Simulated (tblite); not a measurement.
C3H7P.
InChI=1S/C3H7P/c1-3-2-4-3/h3-4H,2H2,1H3/t3-/m1/s1

Method: GFN2-xTB as coded in tblite; computed harmonic values from a numerical Hessian at the method's own geometry, unscaled. Errors from tens to a few hundred cm⁻¹ against measured bands are possible. Modes of hydrogen on phosphorus can be 10 to 20 % off.

Harmonic wavenumbers (cm⁻¹): 184.4, 282.7, 360.1, 622.4, 669.3, 713.7, 825.1, 878.7, 943.5, 947.4, 1003.7, 1024.5, 1079.2, 1151.7, 1180.5, 1326.8, 1409.7, 1418.9, 1485.2, 1493.0, 2242.1, 2997.3, 3002.0, 3019.7, 3024.5, 3048.4, 3065.3.

A = 11128, B = 4629, C = 3812 MHz; mass 74.029 u (most abundant isotopes); point group C1, symmetry number 1.

**Question.** Zero-point energy?

**Answer.** Half the sum of the wavenumbers: 19700 cm⁻¹ = 235.66 kJ/mol.

**Question.** Entropy at 400 K, 1 bar (ideal gas, RRHO, classical rotation)?

**Answer.** Translation 168.65, rotation 107.88, vibration 47.11: S = 323.6 J/(mol K).

**Question.** And Cp and H(400 K) − H(0)?

**Answer.** Cp = 106.97 J/(mol K), of which vibrations give 73.71 (their classical limit is 27 R = 224.5); H(400 K) − H(0) = 25.23 kJ/mol without the zero-point energy, 11.93 from vibrations.

**Question.** Which modes carry the vibrational entropy at 400 K?

**Answer.** 184.4 cm⁻¹: 11.88; 282.7 cm⁻¹: 8.52; 360.1 cm⁻¹: 6.72; 622.4 cm⁻¹: 3.16; 669.3 cm⁻¹: 2.77; 713.7 cm⁻¹: 2.44 J/(mol K); the other 21 give 11.63 together.

**Question.** What must be added to the electronic energy to get the Gibbs energy at 400 K and 1 bar?

**Answer.** ZPE + [H(400 K) − H(0)] − T·S = 235.66 + 25.23 − 129.45 = 131.44 kJ/mol.

**Question.** How do the functions run with temperature in this model?

**Answer.** 
| T (K) | S (J/(mol K)) | Cp (J/(mol K)) | H − H(0) (kJ/mol) | G − H(0) (kJ/mol) | ln q(vib) |
| --- | --- | --- | --- | --- | --- |
| 100 | 233.7 | 41.9 | 3.58 | -19.80 | 0.10 |
| 200 | 267.9 | 59.6 | 8.61 | -44.98 | 0.56 |
| 300 | 296.4 | 83.1 | 15.71 | -73.21 | 1.24 |
| 500 | 349.8 | 127.6 | 36.99 | -137.90 | 3.02 |
| 800 | 420.0 | 170.8 | 82.33 | -253.69 | 6.11 |
| 1000 | 460.3 | 189.8 | 118.48 | -341.80 | 8.19 |

q(vib) and H(0) count from the zero-point level.

Hindered rotation and anharmonicity are outside this model. The structure is chiral; the term R ln 2 for an equal mix with its mirror image is left out.

Run time: the GFN2-xTB harmonic vibrations run behind this (11 atoms in its input) took 0.15 s of wall time on one thread of Arm Neoverse V2. The host was shared with other jobs, which can slow a run.
